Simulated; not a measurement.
# Molecular dynamics of BH₃O

Input:

```yaml
crystal:
  periodic: [false, false, false]
  atoms:
    - { symbol: B, position_ang: [-0.016772, -0.022825, 0.002599] }
    - { symbol: O, position_ang: [0.004051, -0.115196, 1.358565] }
    - { symbol: H, position_ang: [-0.884876, -0.177508, 1.748116] }
    - { symbol: H, position_ang: [1.051798, 0.057409, -0.542752] }
    - { symbol: H, position_ang: [-1.063701, -0.02328, -0.599428] }
basis:
  gaussian: { orbitals: def2-TZVP }
hamiltonian:
  xc: pbe
md:
  timestep: 0.5
  n_steps: 150
  ensemble: nve
  temperature: 1000.0
  initial_velocities: maxwell_boltzmann
  seed: 206546
```

Command:

```bash
$ dft run input.yaml --threads 1 --pin off --max-ram 2048MiB --backend cpu --events-out ev --progress --plain --runs-dir out
```

It starts from a relaxed structure.

Output, in part (one step line in 6, the closing report, with atoms numbered from 0):

```
md step     0: t =     0.00 fs  T =  1000.0 K  F+E_penalty+E_count = -2770.59681131 eV  E_kin = 0.387780 eV  conserved = -2770.20903131 eV  (24 SCF iters)
md step     6: t =     3.00 fs  T =   639.5 K  F+E_penalty+E_count = -2770.45591888 eV  E_kin = 0.247990 eV  conserved = -2770.20792909 eV  (28 SCF iters)
md step    12: t =     6.00 fs  T =   267.5 K  F+E_penalty+E_count = -2770.31163317 eV  E_kin = 0.103745 eV  conserved = -2770.20788833 eV  (28 SCF iters)
md step    18: t =     9.00 fs  T =   158.8 K  F+E_penalty+E_count = -2770.26992984 eV  E_kin = 0.061591 eV  conserved = -2770.20833886 eV  (28 SCF iters)
md step    24: t =    12.00 fs  T =   331.0 K  F+E_penalty+E_count = -2770.33613488 eV  E_kin = 0.128336 eV  conserved = -2770.20779896 eV  (28 SCF iters)
md step    30: t =    15.00 fs  T =   704.2 K  F+E_penalty+E_count = -2770.48145212 eV  E_kin = 0.273082 eV  conserved = -2770.20837027 eV  (28 SCF iters)
md step    36: t =    18.00 fs  T =   747.1 K  F+E_penalty+E_count = -2770.49824957 eV  E_kin = 0.289711 eV  conserved = -2770.20853889 eV  (28 SCF iters)
md step    42: t =    21.00 fs  T =   650.2 K  F+E_penalty+E_count = -2770.46039018 eV  E_kin = 0.252151 eV  conserved = -2770.20823948 eV  (28 SCF iters)
md step    48: t =    24.00 fs  T =   368.0 K  F+E_penalty+E_count = -2770.35051093 eV  E_kin = 0.142698 eV  conserved = -2770.20781321 eV  (43 SCF iters)
md step    54: t =    27.00 fs  T =   330.0 K  F+E_penalty+E_count = -2770.33648627 eV  E_kin = 0.127962 eV  conserved = -2770.20852450 eV  (28 SCF iters)
md step    60: t =    30.00 fs  T =   324.9 K  F+E_penalty+E_count = -2770.33383322 eV  E_kin = 0.126007 eV  conserved = -2770.20782582 eV  (28 SCF iters)
md step    66: t =    33.00 fs  T =   499.7 K  F+E_penalty+E_count = -2770.40177922 eV  E_kin = 0.193761 eV  conserved = -2770.20801869 eV  (28 SCF iters)
md step    72: t =    36.00 fs  T =   726.8 K  F+E_penalty+E_count = -2770.49079115 eV  E_kin = 0.281844 eV  conserved = -2770.20894758 eV  (28 SCF iters)
md step    78: t =    39.00 fs  T =   539.7 K  F+E_penalty+E_count = -2770.41706149 eV  E_kin = 0.209304 eV  conserved = -2770.20775785 eV  (28 SCF iters)
md step    84: t =    42.00 fs  T =   522.5 K  F+E_penalty+E_count = -2770.41072464 eV  E_kin = 0.202616 eV  conserved = -2770.20810842 eV  (28 SCF iters)
md step    90: t =    45.00 fs  T =   444.1 K  F+E_penalty+E_count = -2770.38054087 eV  E_kin = 0.172222 eV  conserved = -2770.20831901 eV  (28 SCF iters)
md step    96: t =    48.00 fs  T =   436.5 K  F+E_penalty+E_count = -2770.37734954 eV  E_kin = 0.169282 eV  conserved = -2770.20806750 eV  (28 SCF iters)
md step   102: t =    51.00 fs  T =   421.0 K  F+E_penalty+E_count = -2770.37109718 eV  E_kin = 0.163261 eV  conserved = -2770.20783585 eV  (29 SCF iters)
md step   108: t =    54.00 fs  T =   546.0 K  F+E_penalty+E_count = -2770.42048491 eV  E_kin = 0.211744 eV  conserved = -2770.20874101 eV  (28 SCF iters)
md step   114: t =    57.00 fs  T =   491.1 K  F+E_penalty+E_count = -2770.39818311 eV  E_kin = 0.190423 eV  conserved = -2770.20775970 eV  (28 SCF iters)
md step   120: t =    60.00 fs  T =   663.4 K  F+E_penalty+E_count = -2770.46554775 eV  E_kin = 0.257252 eV  conserved = -2770.20829616 eV  (28 SCF iters)
md step   126: t =    63.00 fs  T =   632.8 K  F+E_penalty+E_count = -2770.45390845 eV  E_kin = 0.245390 eV  conserved = -2770.20851851 eV  (28 SCF iters)
md step   132: t =    66.00 fs  T =   422.7 K  F+E_penalty+E_count = -2770.37183405 eV  E_kin = 0.163931 eV  conserved = -2770.20790311 eV  (28 SCF iters)
md step   138: t =    69.00 fs  T =   258.5 K  F+E_penalty+E_count = -2770.30812457 eV  E_kin = 0.100242 eV  conserved = -2770.20788211 eV  (28 SCF iters)
md step   144: t =    72.00 fs  T =   305.0 K  F+E_penalty+E_count = -2770.32665062 eV  E_kin = 0.118266 eV  conserved = -2770.20838433 eV  (28 SCF iters)
md step   150: t =    75.00 fs  T =   490.2 K  F+E_penalty+E_count = -2770.39805868 eV  E_kin = 0.190091 eV  conserved = -2770.20796776 eV  (25 SCF iters)
Total energy: -2770.39809284 eV, -101.8102520687 hartree
Atom 0 at    -0.021747    -0.053634    -0.006238 Å, force    -0.143348     1.398218     0.541251 eV/Å
Atom 1 at    -0.000206    -0.119703     1.353233 Å, force    -0.913449    -0.172646     0.952845 eV/Å
Atom 2 at    -0.832686    -0.063724     1.918111 Å, force     1.008963    -0.211257    -1.324130 eV/Å
Atom 3 at     1.061472     0.141813    -0.469005 Å, force     0.282428    -0.539233    -0.260404 eV/Å
Atom 4 at    -1.004649     0.180476    -0.663778 Å, force    -0.234595    -0.475081     0.090438 eV/Å
Dipole moment:    -0.311476    -0.025564     0.181295 e Å
```

All steps were run. The conserved energy stayed within 0.33 meV per atom of its start (net change 0.21 meV per atom), so the integration is sound. Over the second half the temperature averaged 0.47 of the 1000 K drawn at the start: a run that starts near a minimum puts about half its kinetic energy into the potential. A run of 0.075 ps of so small a system gives no equilibrium averages.

The same pairs are bonded in the first frame and the last. Pairs count as bonded within 1.25 times the sum of covalent radii (0.12 Å more for H–H).

Last frame:

```xyz
5
Properties=species:S:1:pos:R:3
B -0.022 -0.054 -0.006
O 0.000 -0.120 1.353
H -0.833 -0.064 1.918
H 1.062 0.142 -0.469
H -1.005 0.180 -0.664
```

Run time: 2.4 min on 1 thread of Arm Neoverse V1, with other jobs on the host, peak memory 0.097 GiB.
